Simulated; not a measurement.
Geometry (Å), basis def2-SVP:
```xyz
6

C     -0.07276     1.12917     0.00213
S     -0.04234    -0.64861    -0.00103
H      1.30459    -0.82487    -0.00447
H     -1.11268     1.44682     0.00510
H      0.46310     1.48884     0.88954
H      0.45897     1.49192    -0.88652
```

Output of a run of the program:

```
Functional definition: PBE0
integrals: 0.01 GiB planned
515 factors; integrals over basis functions are off by at most 1.4e-3 eV
mean field: 0.16 GiB planned
mean field evaluation 1: about -11911.7729 eV, gradient 3.8e1 eV
mean field evaluation 2: about -11905.9059 eV, gradient 4.6e1 eV
mean field evaluation 4: about -11918.7350 eV, gradient 1.5e0 eV
mean field evaluation 8: about -11918.8555 eV, gradient 2.3e-2 eV
mean field evaluation 16: about -11918.8555 eV, gradient 4.1e-5 eV
mean field -11918.85549137 eV, -438.0098604176 hartree, gradient 1.1e-5 eV, S^2 0.754221; 0 other end points of the search recorded, 0 dependent functions left out
reference -11918.85550683 eV, -438.0098609854 hartree; 13, 12 occupied and 39, 40 virtual orbitals, 515 factors
Total energy: -11918.85550683 eV, -438.0098609854 hartree
```

Problem. Write an input that produces this run.

Solution. Several could match; the one computed here: 
Input:
```yaml
crystal:
  periodic: [false, false, false]
  atoms:
    - {symbol: C, position_ang: [-0.07275672, 1.12916893, 0.00212857]}
    - {symbol: S, position_ang: [-0.04234019, -0.64860717, -0.00102657]}
    - {symbol: H, position_ang: [1.30459006, -0.82487224, -0.00447189]}
    - {symbol: H, position_ang: [-1.11267682, 1.44681760, 0.00510357]}
    - {symbol: H, position_ang: [0.46310493, 1.48883727, 0.88953771]}
    - {symbol: H, position_ang: [0.45896518, 1.49191853, -0.88651564]}
basis:
  gaussian:
    orbitals: def2-SVP
hamiltonian:
  xc: {name: PBE0}
total_charge: 1
magnetization: {spin_polarized: true, initial_magnetization: 1}
```
